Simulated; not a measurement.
This geometry of C3H5N (9 atoms, charge 0, multiplicity 1) is a first-order saddle point.

All numbers below come from RKS PBE/def2-mTZVP.

```xyz
9
Properties=species:S:1:pos:R:3
C -0.318 1.054 0.146
C 0.485 -0.155 -0.286
C 0.165 -1.501 0.156
N -0.280 -1.313 -1.012
H -1.237 1.138 -0.454
H -0.618 1.003 1.204
H 0.259 1.980 0.006
H 1.483 0.036 -0.692
H 0.149 -2.288 0.916
```

Problem. Which two structures does it join? (They come from a converged band through this point; their orientation in space is the band's.)

Solution. No bond is made or broken. The dihedral H5–C1–C2–N4 goes from -83 to 38°. The two ends are copies of one structure, up to a mirror image or an exchange of like atoms.

Image 0:

```xyz
9
Properties=species:S:1:pos:R:3
C -0.376 1.046 0.046
C 0.329 -0.202 -0.414
C 0.416 -1.413 0.383
N -0.486 -1.536 -0.495
H -0.923 1.520 -0.784
H -1.097 0.825 0.847
H 0.345 1.784 0.433
H 1.042 -0.069 -1.236
H 0.838 -2.002 1.202
```

Image 8:

```xyz
9
Properties=species:S:1:pos:R:3
C -0.328 1.049 0.172
C 0.525 -0.146 -0.160
C 0.081 -1.519 0.009
N -0.007 -1.180 -1.207
H -1.395 0.784 0.199
H -0.056 1.465 1.156
H -0.195 1.849 -0.575
H 1.602 0.047 -0.236
H -0.138 -2.395 0.626
```

Problem. How far does it lie above each of them?

Solution. 0.053 eV above the first and 0.053 eV above the second. This is the barrier of this one path; another mechanism may lie lower.

Time of the run: 87 s on 1 thread of Arm Neoverse V1, with other jobs on the host, peak memory 0.15 GiB.
